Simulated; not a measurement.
Reaction (substitution at a C–C bond): `CCC(C)C#N` + H₂S → `CCC(C)S` + `C#N`

Computed with an electronic-structure code on PBE0-D4/def2-TZVP structures; ΔE is electronic, products minus reactants. CCSD(T)/CBS adds triple-zeta CCSD(T) − MP2 to the extrapolated MP2 energy (def2 sets, frozen cores). This one scheme is used for every species. Functionals use def2-TZVPP. One conformer a species, not always the lowest.

(1) Is it downhill or uphill in electronic energy at CCSD(T)/CBS, and by how much? (Best estimate.)

(2) What do these levels give: LDA (SPW92), revPBE-D4, CAM-B3LYP-D4, r2SCAN0, MP2/def2-SVP, SCS-MP2/def2-QZVPP? (Estimate.)

(3) What do rigid-rotor, harmonic-oscillator terms from PBE0-D4/def2-TZVP frequencies (298.15 K, 1 bar) make of the CCSD(T)/CBS value? (An estimate is asked.)

Largest T1 diagnostic among the species: 0.014.

Results:

(1) The calculation gave: Uphill: ΔE = +0.43 eV.

(2) Computed: LDA (SPW92) 0.51, revPBE-D4 0.43, CAM-B3LYP-D4 0.52, r2SCAN0 0.53, MP2/def2-SVP 0.51, SCS-MP2/def2-QZVPP 0.45 eV.

(3) Computed: ΔZPE = +0.05 eV, ΔH = +0.47 eV, ΔS = -7 J/(mol·K), ΔG = +0.49 eV.

The D4 term adds −0.05 eV with B3LYP and −0.02 eV with PBE0; it sums over pairs of atoms, weighted by their polarisabilities, and B3LYP, whose exchange is more repulsive, gets the larger term. Leaving LDA and LC-ωPBE aside and taking each functional with its dispersion term where it has one, the values, not all of them listed here, spread over 0.09 eV, from revPBE-D4 to r2SCAN0-D4. At CCSD(T), def2-SVP lies +0.08 eV from the extrapolated value and def2-TZVPP +0.03 eV.

B3LYP here is the variant with VWN-RPA as its local correlation; programs differ in this.

Wall times of runs on species here (3 to 15 atoms): revPBE-D4/def2-TZVPP single point (4 runs), 0.15 to 19 s each on 2 to 4 threads, plus one NVIDIA H100 GPU for one of the runs; PBE0-D4/def2-TZVP vibrational analysis (4 runs), 2.9 s to 4.7 min each on 2 to 4 threads, plus one NVIDIA H100 GPU for one of the runs. They ran on AMD EPYC 7R13 or Intel Xeon (where recorded). Some hosts and some GPUs were shared, and the program was a development build.
